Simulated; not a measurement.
Reaction (homolysis of the C–C bond): `FCC1CC1` → `[CH2]F`• + `[CH]1CC1`•

Computed with an electronic-structure code on PBE0-D4/def2-TZVP structures; ΔE is electronic, products minus reactants. CBS: MP2 limit from def2 TZ/QZ plus the TZ coupled-cluster correction, frozen cores. This one scheme is used for every species. DFT in def2-TZVPP. No spin–orbit coupling; open shells (•) take unrestricted orbitals. Each species was taken in one conformer, which may not be the lowest.

`FCC1CC1`:

```xyz
12

F     0.617    0.717    2.231
C     1.017    0.331    0.960
C    -0.075    0.543   -0.029
C    -1.165   -0.476   -0.147
C    -0.136   -0.358   -1.226
H     1.907    0.917    0.710
H     1.292   -0.729    1.007
H    -0.354    1.580   -0.184
H    -1.117   -1.336    0.510
H    -2.167   -0.124   -0.353
H     0.608   -1.143   -1.306
H    -0.426    0.078   -2.173
```

`[CH2]F`•:

```xyz
4

C    -0.080    0.122   -0.012
F     1.193   -0.146    0.268
H    -0.771   -0.033    0.805
H    -0.342    0.056   -1.060
```

`[CH]1CC1`•:

Cartesian coordinates in Å:
```
C -0.862 0.472 0.009
C 0.505 0.375 0.511
C -0.105 -0.721 -0.353
H -1.376 1.219 -0.576
H 1.272 1.016 0.085
H 0.664 0.139 1.559
H -0.337 -1.661 0.141
H 0.240 -0.839 -1.377
```

| level | ΔE (kcal/mol) |
| --- | --- |
| CAM-B3LYP-D4 | 102.3 |
| BLYP | 94.6 |
| LC-ωPBE | 101.2 |
| RPA@PBE/def2-TZVPP | 103.8 |

(1) What does CCSD(T)/CBS give? (Estimate.)

Largest T1 diagnostic among the species: 0.015.

Answers

(1) The calculation gave: +107.4 kcal/mol. The listed levels differ from it by -5.1, -12.8, -6.2, -3.6 kcal/mol.

In def2-TZVPP, CCSD(T) changes the Hartree–Fock value by +28.9 kcal/mol (the triples alone add +2.4 kcal/mol) and MP2 changes it by +34.0 kcal/mol; breaking electron pairs costs correlation energy, which Hartree–Fock lacks. The D4 term adds +2.8 kcal/mol with B3LYP and +1.5 kcal/mol with PBE0; it sums over pairs of atoms, weighted by their polarisabilities, and B3LYP, whose exchange is more repulsive, gets the larger term.

B3LYP here is the variant with VWN-RPA as its local correlation; programs differ in this.

CCSD(T)/CBS has its own doubt, a few kJ/mol and more with outer-core shells, so smaller differences from it don't rank the levels.

Wall times of runs on species here (4 to 12 atoms): LC-wPBE/def2-TZVPP single point, 2 s on 4 threads; PBE0-D4/def2-TZVPP single point (3 runs), 0.75 to 2.6 s each on 2 to 4 threads; B3LYP-D4/def2-TZVPP single point (3 runs), 0.9 to 4.1 s each on 2 to 4 threads; PBE0-D4/def2-TZVP relaxation (3 runs), 4.9 s to 2.4 min each on 2 to 4 threads; CCSD(T)/def2-TZVPP single point (3 runs), 2.9 s to 2.9 min each on 2 to 4 threads; PBE0-D4/def2-TZVP vibrational analysis (3 runs), 8 s to 2.2 min each on 2 to 4 threads. The processor was Arm Neoverse V1 (where recorded). Some hosts were shared, so the times are rough. The program was a development build.
